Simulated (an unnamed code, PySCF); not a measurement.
System: C$_{2}$H$_{7}$BN, net charge 0, doublet state. It need not be the lowest isomer of its formula. SMILES: B([CH2])(N)C
Coordinates optimised at B3LYP-D3(BJ)/def2-TZVP (unnamed code):
```xyz
11

B      0.0407     0.0291     0.0031
C      1.5629    -0.1936     0.0177
C     -0.9731    -1.1792    -0.1110
N     -0.4454     1.3482     0.0944
H      2.0140    -1.1779    -0.0485
H      2.2841     0.6157     0.0950
H     -2.0233    -0.8768    -0.1097
H     -0.7950    -1.7507    -1.0274
H     -0.8314    -1.8846     0.7139
H     -1.4261     1.5738     0.0913
H      0.1528     2.1545     0.1689
```
Charge 0, spin multiplicity 2.


Quantity: enthalpy of formation at 298 K (from the atomisation energy, B3LYP-D3(BJ)/def2-TZVP harmonic zero-point and thermal terms from the unnamed code, and the atoms' enthalpies of formation in the G2/97 table, which holds older values for B and Si; no spin-orbit terms, and no core term in the frozen-core levels), in kJ/mol. Valence correlation only, unless marked. Open shells are spin-unrestricted. Spin-orbit coupling is left out. No relativistic terms. The coupled-cluster limit lacks core correlation, which all-electron functionals hold. CBS marks a two-point X^-3 extrapolation of the correlation energy; Hartree-Fock from the larger set. [CCSD(T)-MP2]/basis is that difference in the basis named.

```
level                                                     program  enthalpy of formation at 298 K (kJ/mol)  minus last row
-------------------------------------------------  --------------  ---------------------------------------  --------------
HF/cc-pVDZ                                                unnamed                                   1066.1          1075.0
HF-D4/def2-TZVPD                                    PySCF + dftd4                                    951.0           959.9
BHLYP-D3(BJ)/def2-TZVPD                           unnamed + dftd3                                     46.0            54.9
TPSSh-D4/def2-TZVPD                                 PySCF + dftd4                                    -54.7           -45.8
PBE-QIDH/def2-TZVPD                                       unnamed                                      8.1            17.0
RI-MP2/CBS(cc-pVTZ,cc-pVQZ)                               unnamed                                    -47.7           -38.8
RI-MP2/CBS(cc-pVTZ,cc-pVQZ)+[CCSD(T)-MP2]/cc-pVTZ         unnamed                                     -8.9             0.0
```
